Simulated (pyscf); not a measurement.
7 gas-phase steps of one pattern: hydrogen abstraction on the doublet surface, H–H broken and H–N or H–P formed. Structures and frequencies: ωB97X-D3(BJ)/def2-SVP in PySCF. Electronic energies in kJ/mol, from the separated reactants; ΔE‡ at ωB97M-D3(BJ)/def2-TZVP, beside the barrier at B3LYP-D3(BJ)/def2-TZVP on the same structures. Rows were drawn at random from the steps of this pattern with a verified saddle, stable references and no exit in the data more than 5 kcal/mol lower.

```json
[
 {"row": "1", "step": "[H₃C–Al(CH₃)–NH]• + H₂ -> H₃C–Al(CH₃)–NH₂ + H•", "ΔE‡(B3LYP-D3(BJ))": "17.7", "ΔE‡": "26.3"},
 {"row": "2", "step": "•HN–Sn(NH₂)(NH₂)–NH₂ + H₂ → H₂N–Sn(NH₂)(NH₂)–NH₂ + H•", "ΔE‡(B3LYP-D3(BJ))": "20.6", "ΔE‡": "28.2"},
 {"row": "3", "step": "[HN=Si–F]• + H₂ -> H₂N–Si:–F [singlet] + H•", "ΔE‡(B3LYP-D3(BJ))": "36.9", "ΔE‡": "?"},
 {"row": "4", "step": "[HN=Si–NH₂]• + H₂ → H₂N–Si:–NH₂ [singlet] + H•", "ΔE‡(B3LYP-D3(BJ))": "43.2", "ΔE‡": "51.4"},
 {"row": "5", "step": "[HN=SiH]• + H₂ → H₂N–SiH: [singlet] + H•", "ΔE‡(B3LYP-D3(BJ))": "62.8", "ΔE‡": "73.3"},
 {"row": "6", "step": "PH₂• + H₂ → PH₃ + H•", "ΔE‡(B3LYP-D3(BJ))": "93.6", "ΔE‡": "97.8"},
 {"row": "7", "step": "H₃Si–PH• + H₂ -> H₃Si–PH₂ + H•", "ΔE‡(B3LYP-D3(BJ))": "97.9", "ΔE‡": "101.2"}
]
```

### Question
Fit ΔE‡ = a + b·ΔE‡(B3LYP-D3(BJ)) to the other rows and predict row 3.

### Answer
Over the 6 complete rows the means are +56.0 (ΔE‡(B3LYP-D3(BJ))) and 63.0 (ΔE‡); least squares gives b = 0.95 and a = 9.9 kJ/mol, with residuals of 1.8 kJ/mol (root mean square; largest 3.7, row 5). For row 3: 9.9 + 0.95 × (+36.9) = 45.0 kJ/mol. The computed barrier is 43.6 kJ/mol, 1.4 under the line. The line follows the complete rows closely. Each barrier is that of the saddle found. Elements past Kr carry the def2 core potentials, without spin-orbit coupling.
